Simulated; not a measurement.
**Cost against result**

The pair of H₃O⁺ (SMILES [OH3+], atoms 1–4) and CH₂F₂ (SMILES FCF, atoms 5–9), both closed shells, in one local arrangement (a lower one may exist), relaxed at PBE0-D4/def2-TZVP:

```xyz
9
angstrom
O 0.0561 -0.1218 -1.8270
H 0.3162 0.1949 -0.8818
H 0.1524 0.5594 -2.5142
H -0.8200 -0.5441 -1.8553
F -0.9188 -0.7550 0.9632
C 0.0574 -0.0299 1.5232
F 0.7170 0.6055 0.4421
H -0.3529 0.7635 2.1452
H 0.7926 -0.6725 2.0045
```

Interaction energies are counterpoise-corrected; the time is that of the whole pair.

Basis: as named in each row; cores frozen in the correlated methods. B3LYP uses VWN-RPA correlation. Extrapolation: Hartree–Fock as exp(−7.88 √X), correlation as X^−2.97.

Times are rough, for one single point on 4 threads of a shared host (Arm Neoverse V2).

The estimate by CCSD(T) at an estimated basis limit (MP2 extrapolated from triple and quadruple zeta, plus CCSD(T) − MP2 in triple zeta) is -1.045 eV.

| method | basis | time (s) | interaction energy (eV) | method less estimate |
| --- | --- | --- | --- | --- |
| HF | STO-3G | under 1 | -1.075 | -0.030 |
| PBE-D4 | STO-3G | under 1 | -1.664 | -0.619 |
| SPW92 | def2-SVP | under 1 | -1.282 | -0.237 |
| B3LYP-D4 | 6-31G | under 1 | -1.153 | -0.108 |
| PBE-D4 | def2-SVP | under 1 | -1.091 | -0.045 |
| PBE0-D4 | def2-SVP | under 1 | -1.093 | -0.047 |
| PBE-D4 | def2-TZVPPD | 2 | -1.052 | -0.007 |
| revPBE-D4 | def2-TZVPPD | 2 | -0.983 | 0.062 |
| wB97M-V | def2-SVP | 2 | -1.077 | -0.032 |
| BLYP-D4 | def2-TZVPPD | 2 | -1.023 | 0.023 |
| PBE0-D4 | def2-TZVPPD | 2 | -1.066 | -0.021 |
| CCSD(T) | def2-SVP | 2 | -0.955 | 0.090 |
| HSE06-D4 | def2-TZVPPD | 2 | -1.065 | -0.019 |
| B3LYP-D4 | def2-TZVPPD | 2 | -1.056 | -0.011 |
| r2SCAN-D4 | def2-TZVPPD | 3 | -1.073 | -0.028 |
| B2PLYP | def2-TZVPPD | 4 | -1.024 | 0.022 |
| wB97X-V | def2-TZVPPD | 5 | -1.043 | 0.002 |
| B97M-V | def2-TZVPPD | 6 | -1.034 | 0.011 |
| wB97M-V | def2-TZVPPD | 6 | -1.043 | 0.002 |
| MP2 | def2-QZVPPD | 15 | -1.032 | 0.013 |
| CCSD(T) | def2-TZVPPD | 120 | -1.007 | 0.038 |

The T1 diagnostic stays at or below 0.013.
